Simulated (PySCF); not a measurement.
# SiH⁻ (triplet): spin, charge, geometry and surroundings

Aim: change spin, charge, geometry, field or solvent of SiH⁻ (triplet), one at a time, and compare with the base run.

Program: PySCF 2.14.0. Level of theory: each script names its method and basis. These are calculated values, not measurements.

**1. The starting structure**

SiH⁻ (triplet): 2 atoms, charge -1, spin multiplicity 3.

Bond lengths: Si1–H2 1.458 Å.

**2. Base script**

Input file input.py:

```python
from pyscf import gto, scf, mcscf

mol = gto.M(
    atom='Si 0 0 0; H 0 0 1.458',
    basis='cc-pvtz-dk',
    charge=-1,
    spin=2,
    verbose=4,
)
mf = scf.ROHF(mol)
mf = mf.sfx2c1e()
mf.kernel()
mc = mcscf.CASCI(mf, 3, 2)
mc.kernel()
mc.analyze()
mf.dip_moment()
print('orbital energies (hartree):', mf.mo_energy[..., max(0, mol.nelec[1]-3):mol.nelec[0]+3].round(4))
```

Started as:

```console
> OMP_NUM_THREADS=1 python input.py
```

Its log is not repeated here.

It gives: E(SCF) = -290.051662 Eh, 8 cycles, E(CAS) − E(SCF) = 0.00000 Eh.

The bond length is a typed value, not an optimised one. The dipole of an ion depends on the origin. The triplet is typed in the script; nothing here shows that it is the ground state.

**3. PCM, ε = 4.71**

Run 1 changes solvent: none (gas phase) → PCM, ε = 4.71; step after the SCF: casci → analyze.

Input file input.py:

```python
from pyscf import gto, scf, solvent

mol = gto.M(
    atom='Si 0 0 0; H 0 0 1.458',
    basis='cc-pvtz-dk',
    charge=-1,
    spin=2,
    verbose=4,
)
mf = scf.ROHF(mol)
mf = mf.sfx2c1e()
mf = solvent.PCM(mf)
mf.with_solvent.eps = 4.71
mf.kernel()
mf.analyze()
print('orbital energies (hartree):', mf.mo_energy[..., max(0, mol.nelec[1]-3):mol.nelec[0]+3].round(4))
```

Started as:

```console
> OMP_NUM_THREADS=1 python input.py
```

Log:

```text
PySCF version 2.14.0

[INPUT] verbose = 4
[INPUT] num. atoms = 2
[INPUT] num. electrons = 16
[INPUT] charge = -1
[INPUT] spin (= nelec alpha-beta = 2S) = 2
[INPUT] symmetry False subgroup None
[INPUT] Mole.unit = angstrom
[INPUT] Symbol           X                Y                Z      unit          X                Y                Z       unit  Magmom
[INPUT]  1 Si     0.000000000000   0.000000000000   0.000000000000 AA    0.000000000000   0.000000000000   0.000000000000 Bohr   0.0
[INPUT]  2 H      0.000000000000   0.000000000000   1.458000000000 AA    0.000000000000   0.000000000000   2.755220689616 Bohr   0.0

nuclear repulsion = 5.0812626562963
number of shells = 15
number of NR pGTOs = 75
number of NR cGTOs = 48
basis = cc-pvtz-dk
ecp = {}

******** <class 'pyscf.solvent._attach_solvent.PCMsfX2C1eROHF'> ********
method = PCMsfX2C1eROHF
initial guess = minao
damping factor = 0
level_shift factor = 0
DIIS = <class 'pyscf.scf.diis.CDIIS'>
diis_start_cycle = 1
diis_space = 8
diis_damp = 0
SCF conv_tol = 1e-09
SCF conv_tol_grad = None
SCF max_cycles = 50
direct_scf = True
direct_scf_tol = 1e-13
num. doubly occ = 7  num. singly occ = 2

******** <class 'pyscf.x2c.sfx2c1e.SpinFreeX2CHelper'> ********
approx = 1e
xuncontract = 1
******** <class 'pyscf.solvent.pcm.PCM'> (In testing) ********

WARN: PCM is an experimental feature. It is still in testing.
Features and APIs may be changed in the future.

lebedev_order = 29 (302 grids per sphere)
eps = 4.71
frozen = False
Set gradient conv threshold to 3.16228e-05
PCM E_diel = -5.83772562834089e-05
Solvent Energy = -5.83772562834089e-05
init E= -289.775835626536
  HOMO = -0.061545193954008  LUMO = 0.152683067411067  gap/eV = 5.82945
PCM E_diel = -0.0766131551113407
Solvent Energy = -0.0766131551113407
cycle= 1 E= -290.119499406034  delta_E= -0.344  |g|= 0.109  |ddm|= 0.873
  HOMO = -0.00437568286221366  LUMO = 0.236538856677751  gap/eV = 6.55562
PCM E_diel = -0.0760314772233603
Solvent Energy = -0.0760314772233603
cycle= 2 E= -290.127114868445  delta_E= -0.00762  |g|= 0.03  |ddm|= 0.221
  HOMO = -0.0215965276362959  LUMO = 0.229416498883677  gap/eV = 6.83041
PCM E_diel = -0.0762342630151833
Solvent Energy = -0.0762342630151833
cycle= 3 E= -290.127762045006  delta_E= -0.000647  |g|= 0.00975  |ddm|= 0.0588
  HOMO = -0.0184220354412875  LUMO = 0.231054226798952  gap/eV = 6.78859
PCM E_diel = -0.0762482863650219
Solvent Energy = -0.0762482863650219
cycle= 4 E= -290.127818394028  delta_E= -5.63e-05  |g|= 0.00197  |ddm|= 0.017
  HOMO = -0.0176994667987016  LUMO = 0.231486885513844  gap/eV = 6.78071
PCM E_diel = -0.0762612306292817
Solvent Energy = -0.0762612306292817
cycle= 5 E= -290.127822817246  delta_E= -4.42e-06  |g|= 0.000447  |ddm|= 0.00588
  HOMO = -0.0177718131179967  LUMO = 0.231469625348364  gap/eV = 6.78220
PCM E_diel = -0.0762656151452119
Solvent Energy = -0.0762656151452119
cycle= 6 E= -290.127823068981  delta_E= -2.52e-07  |g|= 9.36e-05  |ddm|= 0.00156
  HOMO = -0.0177807577584204  LUMO = 0.231464509482172  gap/eV = 6.78231
PCM E_diel = -0.0762660758778733
Solvent Energy = -0.0762660758778733
cycle= 7 E= -290.127823078545  delta_E= -9.56e-09  |g|= 1.6e-05  |ddm|= 0.000323
  HOMO = -0.0177839514714056  LUMO = 0.231463494830631  gap/eV = 6.78237
PCM E_diel = -0.0762660838997313
Solvent Energy = -0.0762660838997313
cycle= 8 E= -290.127823078795  delta_E= -2.5e-10  |g|= 3.46e-06  |ddm|= 4.96e-05
  HOMO = -0.0177841452158562  LUMO = 0.231463579861376  gap/eV = 6.78238
PCM E_diel = -0.0762660835620379
Solvent Energy = -0.0762660835620379
Extra cycle  E= -290.127823078809  delta_E= -1.47e-11  |g|= 1.61e-06  |ddm|= 1.1e-05
converged SCF energy = -290.127823078809
**** SCF Summaries ****
Total Energy =                        -290.127823078809229
Nuclear Repulsion Energy =               5.081262656296297
One-electron Energy =                 -416.447173527328800
Two-electron Energy =                  121.314353875785258
Two-electron Coulomb Energy =          142.243785829387946
DFT Exchange-Correlation Energy =      -20.929431953602688
HOMO-LUMO gap [eV] =                     6.782376061683411
**** MO energy ****
                Roothaan           | alpha              | beta
MO #1   energy= -68.8201407607284  | -68.8236283066644  | -68.8166532147928  occ= 2
MO #2   energy= -6.03136274318336  | -6.03561650888202  | -6.02710897748475  occ= 2
MO #3   energy= -4.10647890805132  | -4.10834747737173  | -4.10461033873094  occ= 2
MO #4   energy= -4.10605865522734  | -4.11633396480367  | -4.09578334565605  occ= 2
MO #5   energy= -4.10605865522399  | -4.11633396479965  | -4.09578334565338  occ= 2
MO #6   energy= -0.535193235700402 | -0.580255553629012 | -0.490130917771796 occ= 2
MO #7   energy= -0.277936293464818 | -0.311708293062017 | -0.24416429386762  occ= 2
MO #8   energy= -0.0177841452228801 | -0.189865575646743 | 0.154297162858881  occ= 1
MO #9   energy= -0.0177841452158562 | -0.18986557564292  | 0.154297162869105  occ= 1
MO #10  energy= 0.231463579861376  | 0.217044259454931  | 0.245882900267821  occ= 0
MO #11  energy= 0.337975046485192  | 0.322076823951116  | 0.353873269019278  occ= 0
MO #12  energy= 0.428848856111821  | 0.415446654429126  | 0.442251057794526  occ= 0
MO #13  energy= 0.440161267458495  | 0.411276731837923  | 0.469045791345944  occ= 0
MO #14  energy= 0.440161267476883  | 0.41127673185616   | 0.469045791364486  occ= 0
MO #15  energy= 0.453614815658252  | 0.4031647168941    | 0.504064914422395  occ= 0
MO #16  energy= 0.453620785225553  | 0.403170689749451  | 0.504070880701659  occ= 0
MO #17  energy= 0.48250780886391   | 0.451622397335852  | 0.513393351968138  occ= 0
MO #18  energy= 0.482507808873572  | 0.451622397345814  | 0.513393351977505  occ= 0
MO #19  energy= 0.542577897402321  | 0.52981328008013   | 0.555342514724522  occ= 0
MO #20  energy= 0.775075495499543  | 0.763715360867836  | 0.78643563013125   occ= 0
MO #21  energy= 1.05634504854614   | 1.04589925367653   | 1.06679084730078   occ= 0
MO #22  energy= 1.05634504855892   | 1.04589925368928   | 1.0667908473136    occ= 0
MO #23  energy= 1.26303111277318   | 1.25478641991365   | 1.27127580563271   occ= 0
MO #24  energy= 1.31733471769138   | 1.30313635974071   | 1.33153307429991   occ= 0
MO #25  energy= 1.31733471769731   | 1.30313635974607   | 1.33153307430641   occ= 0
MO #26  energy= 1.31761038213618   | 1.29373271489706   | 1.34148804937529   occ= 0
MO #27  energy= 1.31761318703545   | 1.29373583869599   | 1.3414905353749    occ= 0
MO #28  energy= 1.32985751228568   | 1.29981633410065   | 1.35989869047072   occ= 0
MO #29  energy= 1.32985751229235   | 1.29981633410731   | 1.35989869047738   occ= 0
MO #30  energy= 1.33053459848286   | 1.30897003981368   | 1.35209915715203   occ= 0
MO #31  energy= 1.33053463226028   | 1.3089699738853    | 1.35209929063527   occ= 0
MO #32  energy= 1.51957869784174   | 1.50792331698737   | 1.5312340786961    occ= 0
MO #33  energy= 1.60765690509656   | 1.59628938153696   | 1.61902442887228   occ= 0
MO #34  energy= 1.60765690510276   | 1.59628938154304   | 1.6190244288786    occ= 0
MO #35  energy= 1.83508947119771   | 1.83000561774525   | 1.84017332465016   occ= 0
MO #36  energy= 2.45334522922972   | 2.44499993157463   | 2.46169052688479   occ= 0
MO #37  energy= 2.60849870796035   | 2.59118430880255   | 2.62581310686081   occ= 0
MO #38  energy= 2.60849870796458   | 2.59118430880709   | 2.62581310686471   occ= 0
MO #39  energy= 2.79376448894697   | 2.79017241345492   | 2.79735656443903   occ= 0
MO #40  energy= 3.42116450825488   | 3.4162205732043    | 3.42610844330551   occ= 0
MO #41  energy= 3.67431322592033   | 3.67174023595013   | 3.67688621589053   occ= 0
MO #42  energy= 3.6743163958401    | 3.67174340495292   | 3.67688938672728   occ= 0
MO #43  energy= 3.93631899219061   | 3.93376456140068   | 3.93887342298506   occ= 0
MO #44  energy= 3.9363189922015    | 3.93376456141158   | 3.93887342299595   occ= 0
MO #45  energy= 4.34675791404584   | 4.34533962822887   | 4.34817619986075   occ= 0
MO #46  energy= 4.34675791407596   | 4.34533962825904   | 4.34817619989081   occ= 0
MO #47  energy= 4.3488895581307    | 4.34736731373376   | 4.35041180252764   occ= 0
MO #48  energy= 5.07728383202372   | 5.07587349865746   | 5.07869416539      occ= 0
 ** Mulliken pop on meta-lowdin orthogonal AOs  **
 ** Mulliken pop  **
pop of  0 Si 1s           2.00000
pop of  0 Si 2s           1.99998
pop of  0 Si 3s           1.76548
pop of  0 Si 4s           0.02222
pop of  0 Si 5s           0.00018
pop of  0 Si 2px          2.00000
pop of  0 Si 2py          2.00000
pop of  0 Si 2pz          2.00000
pop of  0 Si 3px          0.97295
pop of  0 Si 3py          0.97295
pop of  0 Si 3pz          1.02056
pop of  0 Si 4px          0.02653
pop of  0 Si 4py          0.02653
pop of  0 Si 4pz          0.00503
pop of  0 Si 5px          0.00008
pop of  0 Si 5py          0.00008
pop of  0 Si 5pz          0.00048
pop of  0 Si 3dxy         0.00000
pop of  0 Si 3dyz         0.00019
pop of  0 Si 3dz^2        0.01387
pop of  0 Si 3dxz         0.00019
pop of  0 Si 3dx2-y2      0.00000
pop of  0 Si 4dxy         0.00000
pop of  0 Si 4dyz         0.00000
pop of  0 Si 4dz^2        0.00064
pop of  0 Si 4dxz         0.00000
pop of  0 Si 4dx2-y2      0.00000
pop of  0 Si 4f-3         0.00000
pop of  0 Si 4f-2         0.00000
pop of  0 Si 4f-1         0.00001
pop of  0 Si 4f+0         0.00009
pop of  0 Si 4f+1         0.00001
pop of  0 Si 4f+2         0.00000
pop of  0 Si 4f+3         0.00000
pop of  1 H 1s            1.16554
pop of  1 H 2s            0.00042
pop of  1 H 3s            0.00160
pop of  1 H 2px           0.00019
pop of  1 H 2py           0.00019
pop of  1 H 2pz           0.00307
pop of  1 H 3px           0.00000
pop of  1 H 3py           0.00000
pop of  1 H 3pz           0.00025
pop of  1 H 3dxy          0.00000
pop of  1 H 3dyz          0.00005
pop of  1 H 3dz^2         0.00059
pop of  1 H 3dxz          0.00005
pop of  1 H 3dx2-y2       0.00000
 ** Mulliken atomic charges  **
charge of    0Si =     -0.82804
charge of    1H =     -0.17196
Dipole moment(X, Y, Z, Debye):  0.00000,  0.00000,  0.16062
orbital energies (hartree): [-4.1061 -0.5352 -0.2779 -0.0178 -0.0178  0.2315  0.338   0.4288]
```

Wall time 1.6 s (1 thread of Intel Xeon Platinum 8488C, shared host).

Result: E(SCF) = -290.127823 Eh (-2.0724 eV from the base), 8 cycles.

**4. PCM, ε = 32.6**

Run 2 changes solvent: none (gas phase) → PCM, ε = 32.6; step after the SCF: casci → analyze.

Input file input.py:

```python
from pyscf import gto, scf, solvent

mol = gto.M(
    atom='Si 0 0 0; H 0 0 1.458',
    basis='cc-pvtz-dk',
    charge=-1,
    spin=2,
    verbose=4,
)
mf = scf.ROHF(mol)
mf = mf.sfx2c1e()
mf = solvent.PCM(mf)
mf.with_solvent.eps = 32.6
mf.kernel()
mf.analyze()
print('orbital energies (hartree):', mf.mo_energy[..., max(0, mol.nelec[1]-3):mol.nelec[0]+3].round(4))
```

Started as:

```console
> OMP_NUM_THREADS=1 python input.py
```

Log:

```text
PySCF version 2.14.0

[INPUT] verbose = 4
[INPUT] num. atoms = 2
[INPUT] num. electrons = 16
[INPUT] charge = -1
[INPUT] spin (= nelec alpha-beta = 2S) = 2
[INPUT] symmetry False subgroup None
[INPUT] Mole.unit = angstrom
[INPUT] Symbol           X                Y                Z      unit          X                Y                Z       unit  Magmom
[INPUT]  1 Si     0.000000000000   0.000000000000   0.000000000000 AA    0.000000000000   0.000000000000   0.000000000000 Bohr   0.0
[INPUT]  2 H      0.000000000000   0.000000000000   1.458000000000 AA    0.000000000000   0.000000000000   2.755220689616 Bohr   0.0

nuclear repulsion = 5.0812626562963
number of shells = 15
number of NR pGTOs = 75
number of NR cGTOs = 48
basis = cc-pvtz-dk
ecp = {}

******** <class 'pyscf.solvent._attach_solvent.PCMsfX2C1eROHF'> ********
method = PCMsfX2C1eROHF
initial guess = minao
damping factor = 0
level_shift factor = 0
DIIS = <class 'pyscf.scf.diis.CDIIS'>
diis_start_cycle = 1
diis_space = 8
diis_damp = 0
SCF conv_tol = 1e-09
SCF conv_tol_grad = None
SCF max_cycles = 50
direct_scf = True
direct_scf_tol = 1e-13
num. doubly occ = 7  num. singly occ = 2

******** <class 'pyscf.x2c.sfx2c1e.SpinFreeX2CHelper'> ********
approx = 1e
xuncontract = 1
******** <class 'pyscf.solvent.pcm.PCM'> (In testing) ********

WARN: PCM is an experimental feature. It is still in testing.
Features and APIs may be changed in the future.

lebedev_order = 29 (302 grids per sphere)
eps = 32.6
frozen = False
Set gradient conv threshold to 3.16228e-05
PCM E_diel = -7.18389803399653e-05
Solvent Energy = -7.18389803399653e-05
init E= -289.77584908826
  HOMO = -0.0608869431336114  LUMO = 0.153472422516348  gap/eV = 5.83302
PCM E_diel = -0.0942779836609158
Solvent Energy = -0.0942779836609158
cycle= 1 E= -290.137170905393  delta_E= -0.361  |g|= 0.109  |ddm|= 0.872
  HOMO = -0.0405401878250136  LUMO = 0.202107475348624  gap/eV = 6.60278
PCM E_diel = -0.0936132521672501
Solvent Energy = -0.0936132521672501
cycle= 2 E= -290.144689350972  delta_E= -0.00752  |g|= 0.0299  |ddm|= 0.216
  HOMO = -0.0571055870723346  LUMO = 0.195286209897964  gap/eV = 6.86793
PCM E_diel = -0.0938667015726497
Solvent Energy = -0.0938667015726497
cycle= 3 E= -290.145351165475  delta_E= -0.000662  |g|= 0.00975  |ddm|= 0.0595
  HOMO = -0.0539543354274954  LUMO = 0.196913344986853  gap/eV = 6.82646
PCM E_diel = -0.0938885344546912
Solvent Energy = -0.0938885344546912
cycle= 4 E= -290.145409993531  delta_E= -5.88e-05  |g|= 0.00209  |ddm|= 0.0172
  HOMO = -0.0532490609244754  LUMO = 0.197336937655868  gap/eV = 6.81879
PCM E_diel = -0.0939080160645932
Solvent Energy = -0.0939080160645932
cycle= 5 E= -290.14541539763  delta_E= -5.4e-06  |g|= 0.000539  |ddm|= 0.00656
  HOMO = -0.0533395893488842  LUMO = 0.197314972157301  gap/eV = 6.82066
PCM E_diel = -0.0939150713745472
Solvent Energy = -0.0939150713745472
cycle= 6 E= -290.145415791785  delta_E= -3.94e-07  |g|= 0.000127  |ddm|= 0.0021
  HOMO = -0.0533503054294146  LUMO = 0.197311289758979  gap/eV = 6.82085
PCM E_diel = -0.0939159678384551
Solvent Energy = -0.0939159678384551
cycle= 7 E= -290.145415811366  delta_E= -1.96e-08  |g|= 2.47e-05  |ddm|= 0.000539
  HOMO = -0.05335408514901  LUMO = 0.197310595052325  gap/eV = 6.82093
PCM E_diel = -0.0939159928228444
Solvent Energy = -0.0939159928228444
cycle= 8 E= -290.145415812136  delta_E= -7.7e-10  |g|= 5.59e-06  |ddm|= 0.000103
  HOMO = -0.0533539828810014  LUMO = 0.197310862213445  gap/eV = 6.82094
PCM E_diel = -0.0939159919242748
Solvent Energy = -0.0939159919242748
Extra cycle  E= -290.145415812178  delta_E= -4.14e-11  |g|= 2.69e-06  |ddm|= 1.79e-05
converged SCF energy = -290.145415812178
**** SCF Summaries ****
Total Energy =                        -290.145415812177589
Nuclear Repulsion Energy =               5.081262656296297
One-electron Energy =                 -416.461864289690993
Two-electron Energy =                  121.329101813141421
Two-electron Coulomb Energy =          142.259805157828453
DFT Exchange-Correlation Energy =      -20.930703344687032
HOMO-LUMO gap [eV] =                     6.820937861508470
**** MO energy ****
                Roothaan           | alpha              | beta
MO #1   energy= -68.8554546647572  | -68.8589511787628  | -68.8519581507521  occ= 2
MO #2   energy= -6.06673526729207  | -6.07100238297375  | -6.06246815161043  occ= 2
MO #3   energy= -4.14186191666829  | -4.14373607356799  | -4.13998775976862  occ= 2
MO #4   energy= -4.14144850045676  | -4.15175471994243  | -4.13114228097144  occ= 2
MO #5   energy= -4.1414485004534   | -4.1517547199384   | -4.13114228096876  occ= 2
MO #6   energy= -0.570959711403789 | -0.616083260537948 | -0.525836162269637 occ= 2
MO #7   energy= -0.313901431367284 | -0.347747077487438 | -0.280055785247132 occ= 2
MO #8   energy= -0.0533539828880199 | -0.225663764997479 | 0.118955667935042  occ= 1
MO #9   energy= -0.0533539828810014 | -0.225663764993683 | 0.118955667945282  occ= 1
MO #10  energy= 0.197310862213445  | 0.182689543104577  | 0.211932181322293  occ= 0
MO #11  energy= 0.303808884149015  | 0.287918300894885  | 0.319699467403157  occ= 0
MO #12  energy= 0.394080623516045  | 0.380807659735929  | 0.407353587296169  occ= 0
MO #13  energy= 0.404114426704616  | 0.375222955139417  | 0.433005874595027  occ= 0
MO #14  energy= 0.404114426723029  | 0.375222955157684  | 0.433005874613591  occ= 0
MO #15  energy= 0.417612990890037  | 0.367157810151937  | 0.468068171628129  occ= 0
MO #16  energy= 0.417620318938314  | 0.367165141097388  | 0.468075496779243  occ= 0
MO #17  energy= 0.447660153311704  | 0.416796051846165  | 0.478524405802303  occ= 0
MO #18  energy= 0.447660153321404  | 0.416796051856173  | 0.478524405811692  occ= 0
MO #19  energy= 0.508892522453679  | 0.496207461751581  | 0.521577583155764  occ= 0
MO #20  energy= 0.739349255391091  | 0.727984059350331  | 0.750714451431845  occ= 0
MO #21  energy= 1.02044198157473   | 1.00999637959429   | 1.03088759007279   occ= 0
MO #22  energy= 1.02044198158755   | 1.00999637960709   | 1.03088759008565   occ= 0
MO #23  energy= 1.22796724026622   | 1.21971109490374   | 1.23622338562868   occ= 0
MO #24  energy= 1.2815982966808    | 1.26735568343771   | 1.2958409067273    occ= 0
MO #25  energy= 1.28159829668674   | 1.26735568344308   | 1.29584090673382   occ= 0
MO #26  energy= 1.28182222474243   | 1.25789952756639   | 1.30574492191846   occ= 0
MO #27  energy= 1.2818256443908    | 1.25790335340251   | 1.3057479353791    occ= 0
MO #28  energy= 1.29390893213432   | 1.26381772732791   | 1.32400013694073   occ= 0
MO #29  energy= 1.29390893214099   | 1.26381772733458   | 1.32400013694739   occ= 0
MO #30  energy= 1.29464385792375   | 1.27301375690727   | 1.31627395894022   occ= 0
MO #31  energy= 1.29464392132596   | 1.27301368403869   | 1.31627415861325   occ= 0
MO #32  energy= 1.48395801247534   | 1.4722842881585    | 1.49563173679217   occ= 0
MO #33  energy= 1.57176668729228   | 1.56037697434914   | 1.58315640112166   occ= 0
MO #34  energy= 1.57176668729845   | 1.56037697435519   | 1.58315640112796   occ= 0
MO #35  energy= 1.79979093720256   | 1.7947038205703    | 1.8048780538348    occ= 0
MO #36  energy= 2.41790462982898   | 2.40953293765186   | 2.42627632200606   occ= 0
MO #37  energy= 2.5730405063919    | 2.55568211233156   | 2.59039890018114   occ= 0
MO #38  energy= 2.57304050639609   | 2.55568211233607   | 2.59039890018502   occ= 0
MO #39  energy= 2.75835221347961   | 2.75476119039327   | 2.76194323656595   occ= 0
MO #40  energy= 3.3855666382896    | 3.38061949784744   | 3.39051377873175   occ= 0
MO #41  energy= 3.63853963775855   | 3.63596894831608   | 3.64111032720102   occ= 0
MO #42  energy= 3.63854351620443   | 3.63597282563681   | 3.64111420677206   occ= 0
MO #43  energy= 3.9006870300862    | 3.89813206387426   | 3.90324199630197   occ= 0
MO #44  energy= 3.9006870300971    | 3.89813206388516   | 3.90324199631287   occ= 0
MO #45  energy= 4.31100633252969   | 4.30958969588268   | 4.31242296917317   occ= 0
MO #46  energy= 4.31100633255982   | 4.30958969591286   | 4.31242296920325   occ= 0
MO #47  energy= 4.31338287452196   | 4.31185897148735   | 4.31490677755656   occ= 0
MO #48  energy= 5.04174371127298   | 5.04033179876006   | 5.04315562378589   occ= 0
 ** Mulliken pop on meta-lowdin orthogonal AOs  **
 ** Mulliken pop  **
pop of  0 Si 1s           2.00000
pop of  0 Si 2s           1.99998
pop of  0 Si 3s           1.76499
pop of  0 Si 4s           0.02225
pop of  0 Si 5s           0.00018
pop of  0 Si 2px          2.00000
pop of  0 Si 2py          2.00000
pop of  0 Si 2pz          2.00000
pop of  0 Si 3px          0.97349
pop of  0 Si 3py          0.97349
pop of  0 Si 3pz          1.02142
pop of  0 Si 4px          0.02602
pop of  0 Si 4py          0.02602
pop of  0 Si 4pz          0.00503
pop of  0 Si 5px          0.00008
pop of  0 Si 5py          0.00008
pop of  0 Si 5pz          0.00046
pop of  0 Si 3dxy         0.00000
pop of  0 Si 3dyz         0.00016
pop of  0 Si 3dz^2        0.01386
pop of  0 Si 3dxz         0.00016
pop of  0 Si 3dx2-y2      0.00000
pop of  0 Si 4dxy         0.00000
pop of  0 Si 4dyz         0.00000
pop of  0 Si 4dz^2        0.00064
pop of  0 Si 4dxz         0.00000
pop of  0 Si 4dx2-y2      0.00000
pop of  0 Si 4f-3         0.00000
pop of  0 Si 4f-2         0.00000
pop of  0 Si 4f-1         0.00001
pop of  0 Si 4f+0         0.00009
pop of  0 Si 4f+1         0.00001
pop of  0 Si 4f+2         0.00000
pop of  0 Si 4f+3         0.00000
pop of  1 H 1s            1.16517
pop of  1 H 2s            0.00042
pop of  1 H 3s            0.00159
pop of  1 H 2px           0.00019
pop of  1 H 2py           0.00019
pop of  1 H 2pz           0.00308
pop of  1 H 3px           0.00000
pop of  1 H 3py           0.00000
pop of  1 H 3pz           0.00024
pop of  1 H 3dxy          0.00000
pop of  1 H 3dyz          0.00005
pop of  1 H 3dz^2         0.00059
pop of  1 H 3dxz          0.00005
pop of  1 H 3dx2-y2       0.00000
 ** Mulliken atomic charges  **
charge of    0Si =     -0.82843
charge of    1H =     -0.17157
Dipole moment(X, Y, Z, Debye):  0.00000,  0.00000,  0.19287
orbital energies (hartree): [-4.1414 -0.571  -0.3139 -0.0534 -0.0534  0.1973  0.3038  0.3941]
```

Run time: 1.7 s. Hardware: 1 thread of Intel Xeon Platinum 8488C, shared host.

Outcome: E(SCF) = -290.145416 Eh (-2.5512 eV from the base), 8 cycles.

(Part 1 of 3 ends here.)
